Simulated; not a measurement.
Isolated molecules relaxed with PBE0-D4/def2-TZVP; ΔE leaves out vibrations. CBS: MP2 limit from def2 TZ/QZ plus the TZ coupled-cluster correction, frozen cores. This one scheme is used for every species. DFT in def2-TZVPP. B3LYP here is the variant with VWN-RPA as its local correlation; programs differ in this. HSE06 is defined as in plane-wave codes. Each species was taken in one conformer, which may not be the lowest.

Consider the cleavage of the P–B bond: `PBS` + `CNC` → `CN(C)P` + `BS`.

`PBS`:

Cartesian coordinates in Å:
```
P -0.524 -0.679 1.040
B 0.674 -0.222 -0.350
S 1.055 1.422 -0.894
H -1.570 0.242 0.788
H -1.135 -1.803 0.435
H 1.351 -1.074 -0.841
H 0.149 2.114 -0.178
```

`CNC`:

Cartesian coordinates in Å:
```
C -1.036 -0.545 -0.301
N -0.148 0.009 0.695
C 1.131 0.400 0.148
H -2.005 -0.772 0.147
H -0.619 -1.484 -0.678
H -1.202 0.113 -1.171
H -0.587 0.802 1.142
H 1.663 -0.488 -0.205
H 1.742 0.864 0.925
H 1.060 1.101 -0.702
```

`CN(C)P`:

Cartesian coordinates in Å:
```
C -0.210 0.855 1.185
N -0.136 0.344 -0.166
C -0.654 -0.997 -0.304
P 1.233 0.810 -1.059
H 0.366 0.253 1.905
H -1.252 0.867 1.520
H 0.171 1.877 1.216
H -1.657 -1.055 0.132
H -0.021 -1.748 0.197
H -0.725 -1.264 -1.359
H 2.101 -0.329 -0.927
H 0.784 0.386 -2.339
```

`BS`:

Cartesian coordinates in Å:
```
B -0.441 0.213 0.309
S 0.724 0.235 -1.016
H -1.195 1.136 0.352
H -0.462 -0.673 1.104
H 1.375 -0.911 -0.749
```

| level | ΔE (kJ/mol) | difference from CCSD(T)/CBS |
| --- | --- | --- |
| LDA (SPW92) | 43.3 | 7.8 |
| PBE-D4 | 45.7 | 10.2 |
| revPBE-D4 | 41.5 | 6.0 |
| BLYP-D4 | 33.9 | -1.6 |
| r2SCAN-D4 | 43.8 | 8.3 |
| PBE0-D4 | 43.4 | 7.9 |
| B3LYP-D4 | 33.6 | -1.9 |
| r2SCANh-D4 | 42.9 | 7.4 |
| r2SCAN0-D4 | 41.5 | 6.0 |
| HSE06-D4 | 43.7 | 8.2 |
| BHLYP-D4 | 30.7 | -4.8 |
| CAM-B3LYP-D4 | 30.3 | -5.2 |
| ωB97X-V | 33.1 | -2.4 |
| ωB97M-V | 30.9 | -4.6 |
| B2PLYP | 35.0 | -0.5 |
| PBE-QIDH | 39.2 | 3.7 |
| PBE | 48.5 | 13.0 |
| revPBE | 50.9 | 15.4 |
| BLYP | 40.1 | 4.6 |
| PBE0 | 45.8 | 10.3 |
| B3LYP | 37.9 | 2.4 |
| r2SCANh | 43.7 | 8.2 |
| r2SCAN0 | 42.4 | 6.9 |
| HSE06 | 45.9 | 10.4 |
| CAM-B3LYP | 32.6 | -2.9 |
| LC-ωPBE | 39.0 | 3.5 |
| HF/def2-SVP | 35.5 | 0.0 |
| MP2/def2-SVP | 41.5 | 6.0 |
| CCSD/def2-SVP | 41.8 | 6.3 |
| CCSD(T)/def2-SVP | 42.1 | 6.6 |
| MP2/def2-TZVPP | 32.2 | -3.3 |
| SCS-MP2/def2-TZVPP | 28.6 | -6.9 |
| CCSD/def2-TZVPP | 33.9 | -1.6 |
| CCSD(T)/def2-TZVPP | 34.8 | -0.7 |
| HF/def2-QZVPP | 26.6 | -8.9 |
| MP2/def2-QZVPP | 32.2 | -3.3 |
| SCS-MP2/def2-QZVPP | 29.0 | -6.5 |
| HF/CBS(def2) | 26.5 | -9.0 |
| MP2/CBS(def2) | 32.9 | -2.6 |
| CCSD/CBS(def2) | 34.6 | -0.9 |
| CCSD(T)/CBS | 35.5 | 0 |

Largest T1 diagnostic among the species: 0.016.

Leaving LDA and LC-ωPBE aside and taking each functional with its dispersion term where it has one, the values, not all of them listed here, spread over 16.1 kJ/mol, from CAM-B3LYP-D4 to B97M-V. LDA lies −5.2 kJ/mol from PBE without D4. In def2-TZVPP, CCSD(T) changes the Hartree–Fock value by +7.1 kJ/mol (the triples alone add +0.8 kJ/mol) and MP2 changes it by +4.5 kJ/mol.

CCSD(T)/CBS has its own doubt, a few kJ/mol and more with outer-core shells, so smaller differences from it don't rank the levels.

Wall times of runs on species here (5 to 12 atoms): revPBE-D4/def2-TZVPP single point (4 runs), 0.55 to 4.6 s each on 2 to 4 threads; PBE0-D4/def2-TZVPP single point (4 runs), 0.55 to 4.6 s each on 2 to 4 threads; r2SCAN0-D4/def2-TZVPP single point (4 runs), 1.1 to 7.5 s each on 2 to 4 threads; r2SCAN-D4/def2-TZVPP single point (4 runs), 1.2 to 8.5 s each on 2 to 4 threads; CCSD(T)/def2-QZVPP single point, 12 s on 2 threads; PBE0-D4/def2-TZVP vibrational analysis (4 runs), 8 s to 2 min each on 2 to 4 threads. They ran on various AMD EPYC, Arm Neoverse and Intel Xeon processors (where recorded). Some hosts were shared, and the program was a development build.
